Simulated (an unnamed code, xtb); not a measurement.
Species: NO2, charge 0, multiplicity 2. It need not be the lowest isomer of its formula. 
Geometry from a B3LYP-D3(BJ)/def2-TZVP (unnamed code) optimisation:
```
N
O 1 1.1906
O 1 1.1906 2 134.41
```
Charge 0, spin multiplicity 2.

Harmonic wavenumbers from GFN2-xTB (xtb, at its own minimum), cm⁻¹: 651, 1428, 1930.

Problem. Give the harmonic wavenumbers at B3LYP-D3(BJ)/def2-TZVP (unnamed code, finite differences of forces, unscaled).

Solution. 768, 1394, 1697 cm⁻¹. Zero-point energy 5.5 kcal/mol.

Problem. From these and the geometry, give the ideal-gas thermochemistry at 298.15 K and 1 atm (rigid rotor, harmonic oscillator).

Solution. Point group C2v, rotational symmetry number 2. Rotational constants 243.8, 13.11, 12.44 GHz. S(trans) 37.40, S(rot) 18.25, S(vib) 0.26, S(elec, spin only) 1.38, S 57.3 cal/(mol K). H(298) - H(0) 2.43 kcal/mol; G - E(el) -9.1 kcal/mol.
